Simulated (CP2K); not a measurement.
# C2H6Si (SMILES C[Si]C): PM6, part 2 of 2

CP2K 2026.2.

## (3) The doublet cation at the same level

The input, run.inp:

```
&GLOBAL
  PROJECT run
  RUN_TYPE ENERGY
  PRINT_LEVEL MEDIUM
&END GLOBAL
&FORCE_EVAL
  METHOD QS
  &DFT
    CHARGE 1
    MULTIPLICITY 2
    SPIN_POLARIZED T
    # Quickstep
    &QS
      METHOD PM6
      EPS_DEFAULT 1.0E-10
      &SE
        &COULOMB
          CUTOFF [angstrom] 50
          RC_RANGE [angstrom] 0
        &END COULOMB
        &EXCHANGE
          CUTOFF [angstrom] 50
          RC_RANGE [angstrom] 0
        &END EXCHANGE
      &END SE
    &END QS
    &POISSON
      PERIODIC NONE
      POISSON_SOLVER ANALYTIC
    &END POISSON
    &SCF
      SCF_GUESS ATOMIC
      EPS_SCF 1.0E-06
      MAX_SCF 100
      ADDED_MOS 2
      &DIAGONALIZATION
        ALGORITHM STANDARD
      &END DIAGONALIZATION
      &MIXING
        METHOD DIRECT_P_MIXING
        ALPHA 0.4
      &END MIXING
    &END SCF
    &PRINT
      &MOMENTS
        PERIODIC F
        REFERENCE COM
        MAX_MOMENT 1
      &END MOMENTS
      &MO ON
        ENERGIES T
        OCCUPATION_NUMBERS T
        NDIGITS 6
        &EACH
          QS_SCF 0
        &END EACH
        ADD_LAST NUMERIC
      &END MO
      &HIRSHFELD OFF
      &END HIRSHFELD
    &END PRINT
  &END DFT
  &SUBSYS
    &CELL
      ABC 12.5 13.9 13
      PERIODIC NONE
    &END CELL
    &COORD
      C     -0.527400     1.047300    -0.805300
      Si     0.896800    -0.199700    -0.912800
      C      0.601900    -1.069400     0.746000
      H     -1.430700     0.480400    -1.082200
      H     -0.439700     1.875000    -1.511000
      H     -0.703500     1.436700     0.202600
      H     -0.455600    -1.193000     1.001000
      H      1.117900    -2.026600     0.837300
      H      1.028800    -0.397000     1.507100
    &END COORD
    &TOPOLOGY
      &CENTER_COORDINATES
      &END CENTER_COORDINATES
    &END TOPOLOGY
  &END SUBSYS
&END FORCE_EVAL
```

Launch:

```
$ OMP_NUM_THREADS=1 cp2k.psmp run.inp > run.out
```

Log:

```text
CP2K| version string:                                       CP2K version 2026.2
 CP2K| Input file name                                                   run.inp

 GLOBAL| Basis set file name                                           BASIS_SET
 GLOBAL| Potential file name                                           POTENTIAL
 GLOBAL| Coordinate file name                                      __STD_INPUT__
 GLOBAL| Method name                                                        CP2K
 GLOBAL| Project name                                                        run
 GLOBAL| Run type                                                         ENERGY
 GLOBAL| FFT library                                                       FFTW3
 GLOBAL| Diagonalization library                                       ScaLAPACK
 GLOBAL| Global print level                                               MEDIUM
 GLOBAL| Total number of message passing processes                             1
 GLOBAL| Number of threads for this process                                    1
 GLOBAL| CPU model name                                                  UNKNOWN

 CELL| Volume [angstrom^3]:                                          2258.750000
 CELL| Vector a [angstrom]:      12.500     0.000     0.000   |a| =    12.500000
 CELL| Vector b [angstrom]:       0.000    13.900     0.000   |b| =    13.900000
 CELL| Vector c [angstrom]:       0.000     0.000    13.000   |c| =    13.000000
 CELL| Angle (b,c), alpha [degree]:                                    90.000000
 CELL| Angle (a,c), beta  [degree]:                                    90.000000
 CELL| Angle (a,b), gamma [degree]:                                    90.000000
 CELL| Numerically orthorhombic:                                             YES
 CELL| Periodicity                                                          NONE

 GENERATE|  Preliminary Number of Bonds generated:                             0
 GENERATE|  Achieved consistency in connectivity generation.

                                   2008 - 2015

 SEMIEMPIRICAL|                             Coulomb Integral cutoff/taper values
 SEMIEMPIRICAL| Cutoff [a.u.]                                             94.486
 SEMIEMPIRICAL| Taper  [a.u.]                                             94.486
 SEMIEMPIRICAL| Range  [a.u.]                                              0.000

 SEMIEMPIRICAL|                            Exchange Integral cutoff/taper values
 SEMIEMPIRICAL| Cutoff [a.u.]                                             94.486
 SEMIEMPIRICAL| Taper  [a.u.]                                             94.486
 SEMIEMPIRICAL| Range  [a.u.]                                              0.000

 ATOMIC KIND INFORMATION

  1. Atomic kind: C                                     Number of atoms:       2

     Orbital Basis Set                                             Carbon_STO-6G

       Number of orbital shell sets:                                           2
       Number of orbital shells:                                               2
       Number of primitive Cartesian functions:                               12
       Number of Cartesian basis functions:                                    4
       Number of spherical basis functions:                                    4
       Norm type:                                                              2

     AE Potential information for                                         Carbon
       Gaussian exponent of the core charge distribution:               3.373250
       Electronic configuration (s p d ...):                       2   2   0   0

  2. Atomic kind: Si                                    Number of atoms:       1

     Orbital Basis Set                                            Silicon_STO-6G

       Number of orbital shell sets:                                           3
       Number of orbital shells:                                               3
       Number of primitive Cartesian functions:                               18
       Number of Cartesian basis functions:                                   10
       Number of spherical basis functions:                                    9
       Norm type:                                                              2

     AE Potential information for                                        Silicon
       Gaussian exponent of the core charge distribution:               1.623245
       Electronic configuration (s p d ...):                       2   2   0   0

  3. Atomic kind: H                                     Number of atoms:       6

     Orbital Basis Set                                           Hydrogen_STO-6G

       Number of orbital shell sets:                                           1
       Number of orbital shells:                                               1
       Number of primitive Cartesian functions:                                6
       Number of Cartesian basis functions:                                    1
       Number of spherical basis functions:                                    1
       Norm type:                                                              2

     AE Potential information for                                       Hydrogen
       Gaussian exponent of the core charge distribution:              12.500000
       Electronic configuration (s p d ...):                       1   0   0   0

 MOLECULE KIND INFORMATION

 All atoms are their own molecule, skipping detailed information

 TOTAL NUMBERS AND MAXIMUM NUMBERS

  Total number of            - Atomic kinds:                                   3
                             - Atoms:                                          9
                             - Shell sets:                                    13
                             - Shells:                                        13
                             - Primitive Cartesian functions:                 78
                             - Cartesian basis functions:                     24
                             - Spherical basis functions:                     23

  Maximum angular momentum of the orbital basis functions:                     2

 MODULE QUICKSTEP: ATOMIC COORDINATES IN ANGSTROM

   Atom Kind Element         X             Y             Z       Z(eff)     Mass
      1    1 C     6      5.879000      8.073100      5.696650   4.0000  12.0107
      2    2 Si   14      7.303200      6.826100      5.589150   4.0000  28.0855
      3    1 C     6      7.008300      5.956400      7.247950   4.0000  12.0107
      4    3 H     1      4.975700      7.506200      5.419750   1.0000   1.0079
      5    3 H     1      5.966700      8.900800      4.990950   1.0000   1.0079
      6    3 H     1      5.702900      8.462500      6.704550   1.0000   1.0079
      7    3 H     1      5.950800      5.832800      7.502950   1.0000   1.0079
      8    3 H     1      7.524300      4.999200      7.339250   1.0000   1.0079
      9    3 H     1      7.435200      6.628800      8.009050   1.0000   1.0079

 SCF PARAMETERS         Density guess:                                    ATOMIC
                        --------------------------------------------------------
                        max_scf:                                             100
                        max_scf_history:                                       0
                        max_diis:                                              4
                        --------------------------------------------------------
                        eps_scf:                                        1.00E-06
                        eps_scf_history:                                0.00E+00
                        eps_diis:                                       1.00E-01
                        eps_eigval:                                     1.00E-05
                        --------------------------------------------------------
                        level_shift [a.u.]:                             0.000000
                        added MOs                                         2    2
                        --------------------------------------------------------
                        Mixing method:                           DIRECT_P_MIXING
                        --------------------------------------------------------
                        No outer SCF

 PW_GRID| Information for grid number                                          1
 PW_GRID| Cutoff [a.u.]                                                      1.0
 PW_GRID| spherical cutoff:                                                   NO
 PW_GRID|   Bounds   1             -6       5                Points:          12
 PW_GRID|   Bounds   2             -6       5                Points:          12
 PW_GRID|   Bounds   3             -6       5                Points:          12
 PW_GRID| Volume element (a.u.^3)   8.821         Volume (a.u.^3)     15242.8007
 PW_GRID| Grid span                                                    FULLSPACE

 POISSON| Solver                                                        ANALYTIC
 POISSON| Periodicity                                                       NONE

 Extrapolation method: initial_guess

 Spin 1

 Number of electrons:                                                          9
 Number of occupied orbitals:                                                  9
 Number of molecular orbitals:                                                11

 Spin 2

 Number of electrons:                                                          8
 Number of occupied orbitals:                                                  8
 Number of molecular orbitals:                                                10

 Number of orbital functions:                                                 23
 Number of independent orbital functions:                                     23

 SCF WAVEFUNCTION OPTIMIZATION

  Step     Update method      Time    Convergence         Total energy    Change
  ------------------------------------------------------------------------------
     1 P_Mix/Diag. 0.40E+00    0.0     0.50179834        -9.3359805354 -9.34E+00
     2 P_Mix/Diag. 0.40E+00    0.0     0.26612758       -10.9656805387 -1.63E+00
     3 P_Mix/Diag. 0.40E+00    0.0     0.14398026       -12.1751518002 -1.21E+00
     4 P_Mix/Diag. 0.40E+00    0.0     0.08676780       -12.9883947031 -8.13E-01
     5 DIIS/Diag.  0.47E-02    0.0     0.07957590       -13.5096671812 -5.21E-01
     6 DIIS/Diag.  0.18E-02    0.0     0.01249482       -14.3476152375 -8.38E-01
     7 DIIS/Diag.  0.23E-02    0.0     0.01490694       -14.3474300884  1.85E-04
     8 DIIS/Diag.  0.34E-02    0.0     0.06662836       -14.3470374151  3.93E-04
     9 DIIS/Diag.  0.55E-02    0.0     0.03580811       -14.3459173746  1.12E-03
    10 DIIS/Diag.  0.13E-03    0.0     0.00063345       -14.3477886280 -1.87E-03
    11 DIIS/Diag.  0.53E-04    0.0     0.00038879       -14.3477895151 -8.87E-07
    12 DIIS/Diag.  0.14E-04    0.0     0.00004493       -14.3477897660 -2.51E-07
    13 DIIS/Diag.  0.37E-05    0.0     0.00001240       -14.3477897739 -7.89E-09
    14 DIIS/Diag.  0.76E-06    0.0     0.00000383       -14.3477897746 -7.30E-10
    15 DIIS/Diag.  0.38E-06    0.0     0.00000174       -14.3477897746 -6.24E-11
    16 DIIS/Diag.  0.16E-06    0.0     0.00000033       -14.3477897747 -1.20E-11

  *** SCF run converged in    16 steps ***

  Core-core repulsion energy [eV]:                            802.76857191959800
  Core Hamiltonian energy [eV]:                              -612.52004965656954
  Two-electron integral energy [eV]:                        -1161.34347462891424
  Electronic energy [eV]:                                   -1193.19178697102666

  Total energy [eV]:                                         -390.42321505142877

  Atomic reference energy [eV]:                               399.39053103922043
  Heat of formation [kcal/mol]:                               206.79123564425319

 MO| ALPHA EIGENVALUES AND OCCUPATION NUMBERS
 MO|
 MO|  Index      Eigenvalue [a.u.]        Eigenvalue [eV]             Occupation
 MO|      1              -1.106448             -30.107982               1.000000
 MO|      2              -1.054431             -28.692518               1.000000
 MO|      3              -0.711988             -19.374185               1.000000
 MO|      4              -0.691343             -18.812398               1.000000
 MO|      5              -0.684506             -18.626356               1.000000
 MO|      6              -0.661540             -18.001415               1.000000
 MO|      7              -0.657337             -17.887060               1.000000
 MO|      8              -0.573124             -15.595486               1.000000
 MO|      9              -0.478478             -13.020043               1.000000
 MO|     10              -0.219224              -5.965393               0.000000
 MO|     11              -0.179503              -4.884533               0.000000
 MO| Sum:                                                               9.000000
 MO| E(Fermi):           -0.478478 a.u.        -13.020043 eV
 MO| Band gap:            0.259254 a.u.          7.054650 eV

 MO| BETA EIGENVALUES AND OCCUPATION NUMBERS
 MO|
 MO|  Index      Eigenvalue [a.u.]        Eigenvalue [eV]             Occupation
 MO|      1              -1.103474             -30.027059               1.000000
 MO|      2              -1.051462             -28.611748               1.000000
 MO|      3              -0.692493             -18.843705               1.000000
 MO|      4              -0.682077             -18.560261               1.000000
 MO|      5              -0.681810             -18.552988               1.000000
 MO|      6              -0.656556             -17.865801               1.000000
 MO|      7              -0.654209             -17.801941               1.000000
 MO|      8              -0.547740             -14.904751               1.000000
 MO|      9              -0.263152              -7.160723               0.000000
 MO|     10              -0.201056              -5.471015               0.000000
 MO| Sum:                                                               8.000000
 MO| E(Fermi):           -0.547740 a.u.        -14.904751 eV
 MO| Band gap:            0.284588 a.u.          7.744028 eV

 POPULATION ANALYSIS

 # Atom  Element  Kind  Atomic population (alpha,beta)   Net charge  Spin moment
      1     C        1           2.442689     2.280238    -0.722927     0.162452
      3     C        1           2.442736     2.280138    -0.722874     0.162598
      2     Si       2           1.771363     1.087701     1.140936     0.683662
      4     H        3           0.390568     0.393193     0.216239    -0.002625
      5     H        3           0.391893     0.397526     0.210581    -0.005633
      6     H        3           0.389158     0.385246     0.225596     0.003912
      7     H        3           0.389154     0.385305     0.225541     0.003849
      8     H        3           0.391896     0.397535     0.210568    -0.005639
      9     H        3           0.390543     0.393118     0.216338    -0.002575
 # Total charge and spin         9.000000     8.000000     1.000000

 SE_DIPOLE| Dipole type                                             non-periodic
 SE_DIPOLE| Moment [a.u.]          -0.64175200       0.14134431       0.66105366
 SE_DIPOLE| Moment [Debye]         -1.63117073       0.35926136       1.68023064
 SE_DIPOLE| Derivative [a.u.]       0.00000000       0.00000000       0.00000000

 ENERGY| Total FORCE_EVAL ( QS ) energy [hartree]            -14.347789774659343

 MEMORY| Estimated peak process memory [MiB]                                 138

 -------------------------------------------------------------------------------
 ----                             MULTIGRID INFO                            ----
 -------------------------------------------------------------------------------
 total grid count     :          1332              cutoff [a.u.]            1.00

 -------------------------------------------------------------------------------
 -                                                                             -
 -                                T I M I N G                                  -
 -                                                                             -
 -------------------------------------------------------------------------------
 SUBROUTINE                       CALLS  ASD         SELF TIME        TOTAL TIME
                                MAXIMUM       AVERAGE  MAXIMUM  AVERAGE  MAXIMUM
 CP2K                                 1  1.0    0.003    0.003    0.050    0.050
 qs_energies                          1  2.0    0.000    0.000    0.043    0.043
 scf_env_do_scf                       1  3.0    0.000    0.000    0.042    0.042
 scf_env_do_scf_inner_loop           16  4.0    0.001    0.001    0.042    0.042
 qs_scf_new_mos                      16  5.0    0.000    0.000    0.029    0.029
 calculate_dm_sparse                 32  6.0    0.000    0.000    0.019    0.019
 cp_dbcsr_plus_fm_fm_t               32  7.0    0.000    0.000    0.018    0.018
 dbcsr_multiply_generic              32  8.0    0.001    0.001    0.014    0.014
 qs_ks_update_qs_env                 16  5.0    0.000    0.000    0.009    0.009
 rebuild_ks_matrix                   16  6.0    0.000    0.000    0.009    0.009
 build_se_fock_matrix                16  7.0    0.000    0.000    0.009    0.009
 make_m2s                            64  9.0    0.000    0.000    0.007    0.007
 build_fock_matrix_coulomb           16  8.0    0.002    0.002    0.007    0.007
 dbcsr_finalize                     563 10.2    0.001    0.001    0.005    0.005
 dbcsr_complete_redistribute         96  8.3    0.002    0.002    0.004    0.004
 -------------------------------------------------------------------------------

 -------------------------------------------------------------------------------
```

Wall time 0.3 s (1 thread of Arm Neoverse V1, shared host).

## (4) Summary of results

What follows sums up all 2 parts.

At PM6:

```
                                          quantity           value
                      singlet C2H6Si: total energy    -14.61457 Eh
                     singlet C2H6Si: dipole moment          1.37 D
                       singlet C2H6Si: HOMO energy        -7.36 eV
                       singlet C2H6Si: LUMO energy        -1.12 eV
                     singlet C2H6Si: HOMO–LUMO gap         6.23 eV
                 singlet C2H6Si: heat of formation   39.4 kcal/mol
                      doublet cation: total energy    -14.34779 Eh
doublet cation: HOMO energy (highest over α and β)       -13.02 eV
 doublet cation: LUMO energy (lowest over α and β)        -7.16 eV
                 doublet cation: heat of formation  206.8 kcal/mol
vertical ionisation energy (to the doublet cation)        7.259 eV
```

The vertical ionisation energy comes to 7.26 eV (167 kcal/mol).
